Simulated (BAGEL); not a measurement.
# A workflow on C3H2O+ (SMILES [CH2+][C]=C=O)

We compute the energy (UHF/ANO-RCC-MB), then a single-point energy (UHF/ANO-RCC-VDZ), then a single-point energy (UHF/ANO-RCC-VDZP), then a single-point energy (UHF/ANO-RCC-VTZP), then a single-point energy (UHF/ANO-RCC-VQZP) of C3H2O+. 

The calculation is run with BAGEL 1.2.2.

## (1) The structure to begin with

C3H2O+: 6 atoms, total charge +1, spin state doublet. SMILES: `[CH2+][C]=C=O`. The coordinates come from a GFN2-xTB relaxation.

Bond lengths: C1–C2 1.283 Å, C2–C3 1.315 Å, C3–O4 1.131 Å, C1–H5 1.096 Å, C1–H6 1.095 Å. Angles: C1–C2–C3 179.8°, C2–C3–O4 179.9°, C2–C1–H5 123.8°, C2–C1–H6 123.7°, H5–C1–H6 112.5°.

## (2) The energy at UHF/ANO-RCC-MB (DKH2, density fitting with tzvpp-jkfit, property dipole) (run 1)

Contents of input.json:

```json
{ "bagel": [

{
  "title": "molecule",
  "basis": "ano-rcc-mb.json",
  "df_basis": "tzvpp-jkfit",
  "angstrom": true,
  "dkh": true,
  "geometry": [
    { "atom": "C", "xyz": [   -0.300140,    0.977400,   -0.300850 ] },
    { "atom": "C", "xyz": [    0.059050,   -0.199820,    0.062550 ] },
    { "atom": "C", "xyz": [    0.430620,   -1.405680,    0.432960 ] },
    { "atom": "O", "xyz": [    0.751350,   -2.442640,    0.751450 ] },
    { "atom": "H", "xyz": [    0.269630,    1.599230,   -1.000250 ] },
    { "atom": "H", "xyz": [   -1.210500,    1.471500,    0.054140 ] }
  ]
},
{
  "title": "uhf",
  "charge": 1,
  "nopen": 1
},
{
  "title": "print",
  "file": "orbitals.molden",
  "orbitals": true
}

]}
```

The basis set ANO-RCC-MB is read from a file made from the Basis Set Exchange's data (not shown).

Run with:

```bash
$ BAGEL_NUM_THREADS=1 BAGEL input.json > input.out
```

The program printed:

```text
* using 1 threads per process

  ===============================================================
  ===============================================================

  *** Geometry ***

  { "atom" : "C", "xyz" : [     -0.567182,      1.847018,     -0.568524 ] },
  { "atom" : "C", "xyz" : [      0.111588,     -0.377605,      0.118202 ] },
  { "atom" : "C", "xyz" : [      0.813754,     -2.656350,      0.818176 ] },
  { "atom" : "O", "xyz" : [      1.419846,     -4.615921,      1.420035 ] },
  { "atom" : "H", "xyz" : [      0.509527,      3.022107,     -1.890199 ] },
  { "atom" : "H", "xyz" : [     -2.287513,      2.780732,      0.102310 ] },

  Number of auxiliary basis functions:      338

  Since a DF basis is specified, we compute 2- and 3-index integrals:
    o Being stored without compression. Storage requirement is 0.001 GB

  Number of basis functions:       22
  Number of electrons      :       28

    * METHOD: MOLECULE                             0.88

  *** Open-shell HF ***

  === Nuclear Repulsion ===
    89.2391729772

      * DIIS with orbital gradients will be used.

  === UHF iteration (ano-rcc-mb.json) ===
      0       -188.84215895          0.05708125           0.08
      1       -188.90988768          0.05198088           0.09
      2       -188.94868632          0.03580627           0.11
      3       -188.99077789          0.00258033           0.07
      4       -188.99288086          0.00168557           0.04
      5       -188.99417400          0.00134641           0.06
      6       -188.99570627          0.00100355           0.08
      7       -188.99737761          0.00039338           0.07
      8       -188.99794369          0.00014068           0.05
      9       -188.99807440          0.00013112           0.09
     10       -188.99827154          0.00012057           0.10
     11       -188.99894423          0.00023017           0.10
     12       -188.99867787          0.00016099           0.06
     13       -188.99856467          0.00018973           0.08
     14       -188.99898329          0.00008542           0.09
     15       -188.99897273          0.00008742           0.07
     16       -188.99898787          0.00003359           0.08
     17       -188.99898883          0.00002287           0.10
     18       -188.99898880          0.00000639           0.16
     19       -188.99898889          0.00000220           0.12
     20       -188.99898896          0.00000130           0.17
     21       -188.99898900          0.00000014           0.13
     22       -188.99898900          0.00000010           0.14
     23       -188.99898900          0.00000006           0.11
     24       -188.99898900          0.00000003           0.10
     25       -188.99898900          0.00000002           0.13
     26       -188.99898900          0.00000001           0.13
     27       -188.99898900          0.00000001           0.05
    * SCF iteration converged.

    * S^2 (UHF) is 1.0332

    * Permanent dipole moment:
           (    0.440719,    -1.433261,     0.441142) a.u.

    * METHOD: UHF                                  4.04

    * METHOD: PRINT                                0.00

  ===============================================================
```

Wall time 6.3 s (1 thread of Intel Xeon at 2.50GHz (Skylake/Cascade Lake), shared host); peak memory 0.08 GiB.

## (3) The energy at UHF/ANO-RCC-VDZ (DKH2, density fitting with tzvpp-jkfit, property dipole) (run 2)

Contents of input.json:

```json
{ "bagel": [

{
  "title": "molecule",
  "basis": "ano-rcc-vdz.json",
  "df_basis": "tzvpp-jkfit",
  "angstrom": true,
  "dkh": true,
  "geometry": [
    { "atom": "C", "xyz": [      -0.300140,       0.977400,      -0.300850 ] },
    { "atom": "C", "xyz": [       0.059050,      -0.199820,       0.062550 ] },
    { "atom": "C", "xyz": [       0.430620,      -1.405680,       0.432960 ] },
    { "atom": "O", "xyz": [       0.751350,      -2.442640,       0.751450 ] },
    { "atom": "H", "xyz": [       0.269630,       1.599230,      -1.000250 ] },
    { "atom": "H", "xyz": [      -1.210500,       1.471500,       0.054140 ] }
  ]
},

{
  "title": "uhf",
  "charge": 1,
  "nopen": 1
},

{
  "title": "print",
  "file": "orbitals.molden",
  "orbitals": true
}

]}
```

The basis set ANO-RCC-VDZ is read from a file made from the Basis Set Exchange's data (not shown).

Run with:

```bash
$ BAGEL_NUM_THREADS=1 BAGEL input.json > input.out
```

The program printed:

```text
* using 1 threads per process

  ===============================================================
  ===============================================================

  *** Geometry ***

  { "atom" : "C", "xyz" : [     -0.567182,      1.847018,     -0.568524 ] },
  { "atom" : "C", "xyz" : [      0.111588,     -0.377605,      0.118202 ] },
  { "atom" : "C", "xyz" : [      0.813754,     -2.656350,      0.818176 ] },
  { "atom" : "O", "xyz" : [      1.419846,     -4.615921,      1.420035 ] },
  { "atom" : "H", "xyz" : [      0.509527,      3.022107,     -1.890199 ] },
  { "atom" : "H", "xyz" : [     -2.287513,      2.780732,      0.102310 ] },

  Number of auxiliary basis functions:      338

  Since a DF basis is specified, we compute 2- and 3-index integrals:
    o Being stored without compression. Storage requirement is 0.004 GB

  Number of basis functions:       40
  Number of electrons      :       28

    * METHOD: MOLECULE                             0.70

  *** Open-shell HF ***

  === Nuclear Repulsion ===
    89.2391729772

      * DIIS with orbital gradients will be used.

  === UHF iteration (ano-rcc-vdz.json) ===
      0       -189.07741993          0.06875678           0.11
      1       -189.10870235          0.07303680           0.24
      2       -189.12837086          0.06911970           0.12
      3       -189.28987065          0.00271501           0.12
      4       -189.29244054          0.00169368           0.09
      5       -189.29376501          0.00101890           0.13
      6       -189.29496710          0.00076068           0.28
      7       -189.29609198          0.00060488           0.17
      8       -189.29759389          0.00034128           0.08
      9       -189.29836485          0.00024352           0.10
     10       -189.29870030          0.00018183           0.13
     11       -189.29884498          0.00010761           0.05
     12       -189.29909033          0.00016906           0.11
     13       -189.29925622          0.00012354           0.13
     14       -189.29938704          0.00010270           0.28
     15       -189.29951591          0.00006549           0.18
     16       -189.29956393          0.00004948           0.15
     17       -189.29953179          0.00004117           0.08
     18       -189.29956469          0.00005159           0.09
     19       -189.29955709          0.00001692           0.13
     20       -189.29956591          0.00000804           0.09
     21       -189.29956606          0.00000506           0.15
     22       -189.29956601          0.00000386           0.11
     23       -189.29956596          0.00000363           0.16
     24       -189.29956610          0.00000248           0.19
     25       -189.29956611          0.00000066           0.19
     26       -189.29956612          0.00000028           0.15
     27       -189.29956612          0.00000013           0.17
     28       -189.29956612          0.00000007           0.19
     29       -189.29956612          0.00000007           0.24
     30       -189.29956612          0.00000003           0.16
     31       -189.29956612          0.00000002           0.17
     32       -189.29956612          0.00000001           0.32
    * SCF iteration converged.

    * S^2 (UHF) is 1.0556

    * Permanent dipole moment:
           (    0.374446,    -1.218908,     0.375343) a.u.

    * METHOD: UHF                                  6.86

    * METHOD: PRINT                                0.02

  ===============================================================
```

It took 8.8 s on 1 thread of Intel Xeon at 2.50GHz (Skylake/Cascade Lake), shared host; peak memory 0.08 GiB.

Run 3 isn't shown in full; the table further down has it.

## (4) The energy at UHF/ANO-RCC-VTZP (DKH2, density fitting with tzvpp-jkfit, property dipole) (run 4)

Contents of input.json:

```json
{ "bagel": [

{
  "title": "molecule",
  "basis": "ano-rcc-vtzp.json",
  "df_basis": "tzvpp-jkfit",
  "angstrom": true,
  "dkh": true,
  "geometry": [
    { "atom": "C", "xyz": [   -0.300140,    0.977400,   -0.300850 ] },
    { "atom": "C", "xyz": [    0.059050,   -0.199820,    0.062550 ] },
    { "atom": "C", "xyz": [    0.430620,   -1.405680,    0.432960 ] },
    { "atom": "O", "xyz": [    0.751350,   -2.442640,    0.751450 ] },
    { "atom": "H", "xyz": [    0.269630,    1.599230,   -1.000250 ] },
    { "atom": "H", "xyz": [   -1.210500,    1.471500,    0.054140 ] }
  ]
},
{ "title": "uhf", "charge": 1, "nopen": 1 },
{ "title": "print", "file": "orbitals.molden", "orbitals": true }

]}
```

The basis set ANO-RCC-VTZP is read from a file made from the Basis Set Exchange's data (not shown).

Run with:

```bash
$ BAGEL_NUM_THREADS=1 BAGEL input.json > input.out
```

The program printed:

```text
* using 1 threads per process

  ===============================================================
  ===============================================================

  *** Geometry ***

  { "atom" : "C", "xyz" : [     -0.567182,      1.847018,     -0.568524 ] },
  { "atom" : "C", "xyz" : [      0.111588,     -0.377605,      0.118202 ] },
  { "atom" : "C", "xyz" : [      0.813754,     -2.656350,      0.818176 ] },
  { "atom" : "O", "xyz" : [      1.419846,     -4.615921,      1.420035 ] },
  { "atom" : "H", "xyz" : [      0.509527,      3.022107,     -1.890199 ] },
  { "atom" : "H", "xyz" : [     -2.287513,      2.780732,      0.102310 ] },

  Number of auxiliary basis functions:      338

  Since a DF basis is specified, we compute 2- and 3-index integrals:
    o Being stored without compression. Storage requirement is 0.059 GB

  Number of basis functions:      148
  Number of electrons      :       28

    * METHOD: MOLECULE                             2.82

  *** Open-shell HF ***

  === Nuclear Repulsion ===
    89.2391729772

      * DIIS with orbital gradients will be used.

  === UHF iteration (ano-rcc-vtzp.json) ===
      0       -189.24923556          0.02745016           1.27
      1       -189.32338618          0.02221056           1.05
      2       -189.34726950          0.01993297           1.00
      3       -189.42507128          0.00135901           0.51
      4       -189.42732562          0.00072743           0.51
      5       -189.42819045          0.00038127           0.59
      6       -189.42890407          0.00021832           0.72
      7       -189.42949434          0.00015842           0.43
      8       -189.43000739          0.00010690           0.91
      9       -189.43055354          0.00008791           0.65
     10       -189.43100783          0.00007103           0.51
     11       -189.43107701          0.00005786           0.58
     12       -189.43132815          0.00005888           0.70
     13       -189.43151051          0.00004496           0.69
     14       -189.43159266          0.00004127           0.38
     15       -189.43174744          0.00003237           0.80
     16       -189.43187928          0.00004050           0.91
     17       -189.43188860          0.00003540           0.86
     18       -189.43188891          0.00003154           1.05
     19       -189.43188122          0.00002633           0.70
     20       -189.43180248          0.00002361           0.41
     21       -189.43181418          0.00002497           0.80
     22       -189.43174775          0.00003265           0.84
     23       -189.43186200          0.00001748           0.90
     24       -189.43186595          0.00001727           1.06
     25       -189.43188969          0.00000747           0.84
     26       -189.43188364          0.00000642           0.74
     27       -189.43188978          0.00000869           0.74
     28       -189.43189163          0.00000364           0.88
     29       -189.43189196          0.00000252           0.64
     30       -189.43189179          0.00000182           0.99
     31       -189.43189203          0.00000093           1.01
     32       -189.43189200          0.00000053           0.95
     33       -189.43189204          0.00000010           0.85
     34       -189.43189204          0.00000006           1.08
     35       -189.43189204          0.00000005           1.12
     36       -189.43189204          0.00000001           0.76
     37       -189.43189204          0.00000001           0.37
    * SCF iteration converged.

    * S^2 (UHF) is 0.9990

    * Permanent dipole moment:
           (    0.401500,    -1.305581,     0.401861) a.u.

    * METHOD: UHF                                 34.11

    * METHOD: PRINT                                0.04

  ===============================================================
```

Wall time 38 s (1 thread of Intel Xeon at 2.50GHz (Skylake/Cascade Lake), shared host); peak memory 0.15 GiB.

## (5) A single-point energy at UHF/ANO-RCC-VQZP (DKH2, density fitting with qzvpp-jkfit, property dipole) (run 5)

Contents of job.json:

```json
{ "bagel": [

{
  "title": "molecule",
  "basis": "ano-rcc-vqzp.json",
  "df_basis": "qzvpp-jkfit",
  "angstrom": "true",
  "dkh": "true",
  "geometry": [
    { "atom": "C", "xyz": [      -0.300140,       0.977400,      -0.300850 ] },
    { "atom": "C", "xyz": [       0.059050,      -0.199820,       0.062550 ] },
    { "atom": "C", "xyz": [       0.430620,      -1.405680,       0.432960 ] },
    { "atom": "O", "xyz": [       0.751350,      -2.442640,       0.751450 ] },
    { "atom": "H", "xyz": [       0.269630,       1.599230,      -1.000250 ] },
    { "atom": "H", "xyz": [      -1.210500,       1.471500,       0.054140 ] }
  ]
},

{
  "title": "uhf",
  "charge": 1,
  "nopen": 1
},

{
  "title": "print",
  "file": "orbitals.molden",
  "orbitals": "true"
}

]}
```

The basis set ANO-RCC-VQZP is read from a file made from the Basis Set Exchange's data (not shown).

Run with:

```bash
$ BAGEL_NUM_THREADS=1 BAGEL job.json > job.out
```

The program printed:

```text
* using 1 threads per process

  ===============================================================
  ===============================================================

  *** Geometry ***

  { "atom" : "C", "xyz" : [     -0.567182,      1.847018,     -0.568524 ] },
  { "atom" : "C", "xyz" : [      0.111588,     -0.377605,      0.118202 ] },
  { "atom" : "C", "xyz" : [      0.813754,     -2.656350,      0.818176 ] },
  { "atom" : "O", "xyz" : [      1.419846,     -4.615921,      1.420035 ] },
  { "atom" : "H", "xyz" : [      0.509527,      3.022107,     -1.890199 ] },
  { "atom" : "H", "xyz" : [     -2.287513,      2.780732,      0.102310 ] },

  Number of auxiliary basis functions:      338

  Since a DF basis is specified, we compute 2- and 3-index integrals:
    o Being stored without compression. Storage requirement is 0.212 GB

  Number of basis functions:      280
  Number of electrons      :       28

    * METHOD: MOLECULE                             3.81

  *** Open-shell HF ***

  === Nuclear Repulsion ===
    89.2391729772

      * DIIS with orbital gradients will be used.

  === UHF iteration (ano-rcc-vqzp.json) ===
      0       -189.31231186          0.01282749           1.34
      1       -189.39972602          0.00638143           2.64
      2       -189.41422738          0.00496383           2.78
      3       -189.42840679          0.00088177           1.22
      4       -189.43009955          0.00039584           1.30
      5       -189.43103590          0.00019433           2.44
      6       -189.43172147          0.00011144           1.88
      7       -189.43210866          0.00009027           1.56
      8       -189.43263590          0.00006619           1.93
      9       -189.43330164          0.00005499           1.26
     10       -189.43352950          0.00004542           2.43
     11       -189.43364414          0.00003159           2.35
     12       -189.43400129          0.00003848           2.67
     13       -189.43407172          0.00003810           1.95
     14       -189.43411515          0.00003240           1.98
     15       -189.43448427          0.00003714           2.45
     16       -189.43446165          0.00003690           1.97
     17       -189.43438879          0.00002940           2.20
     18       -189.43434678          0.00002360           2.12
     19       -189.43443348          0.00001759           1.70
     20       -189.43453414          0.00001289           1.05
     21       -189.43453382          0.00000792           2.07
     22       -189.43452761          0.00000608           1.80
     23       -189.43453499          0.00000365           1.41
     24       -189.43453586          0.00000162           1.19
     25       -189.43453611          0.00000053           1.80
     26       -189.43453615          0.00000022           1.97
     27       -189.43453615          0.00000017           2.12
     28       -189.43453615          0.00000010           1.64
     29       -189.43453615          0.00000009           1.93
     30       -189.43453615          0.00000007           1.92
     31       -189.43453615          0.00000005           1.71
     32       -189.43453615          0.00000002           2.42
     33       -189.43453615          0.00000001           1.95
     34       -189.43453615          0.00000001           2.02
    * SCF iteration converged.

    * S^2 (UHF) is 0.9998

    * Permanent dipole moment:
           (    0.402213,    -1.307843,     0.402552) a.u.

    * METHOD: UHF                                 75.42

    * METHOD: PRINT                                0.16

  ===============================================================
```

It took 81 s on 1 thread of Intel Xeon at 2.50GHz (Skylake/Cascade Lake), shared host; peak memory 0.33 GiB.

## (6) Overview of the runs

```
run                                                                       level  integral approximation  energy (Eh)   ⟨S²⟩  wall time
  1    UHF/ANO-RCC-MB (DKH2, density fitting with tzvpp-jkfit, property dipole)             tzvpp-jkfit  -188.998989  1.033      6.3 s
  2   UHF/ANO-RCC-VDZ (DKH2, density fitting with tzvpp-jkfit, property dipole)             tzvpp-jkfit  -189.299566  1.056      8.8 s
  3  UHF/ANO-RCC-VDZP (DKH2, density fitting with tzvpp-jkfit, property dipole)             tzvpp-jkfit  -189.415778  1.002       16 s
  4  UHF/ANO-RCC-VTZP (DKH2, density fitting with tzvpp-jkfit, property dipole)             tzvpp-jkfit  -189.431892  0.999       38 s
  5  UHF/ANO-RCC-VQZP (DKH2, density fitting with qzvpp-jkfit, property dipole)             qzvpp-jkfit  -189.434536  1.000       81 s
```

Convergence of the total energy with the basis set, against the last and best point:

```
   basis set  from the best (mEh)  wall time
  ANO-RCC-MB             +435.547      6.3 s
 ANO-RCC-VDZ             +134.970      8.8 s
ANO-RCC-VDZP              +18.758       16 s
ANO-RCC-VTZP               +2.644       38 s
ANO-RCC-VQZP               +0.000       81 s
```

## (7) What came out

```
                             quantity          value
run 5, UHF/ANO-RCC-VQZP: total energy  -189.43454 Eh
        run 5, UHF/ANO-RCC-VQZP: ⟨S²⟩          1.000
```

In words: For the total energy to stay within 10 mEh of the best point, ANO-RCC-VTZP is the least that serves (38 s against 81 s). Spin contamination: run 1 ⟨S²⟩ = 1.03, run 2 ⟨S²⟩ = 1.06, run 3 ⟨S²⟩ = 1.00, run 4 ⟨S²⟩ = 1.00, run 5 ⟨S²⟩ = 1.00. All runs together took 2.5 min, the longest 81 s.
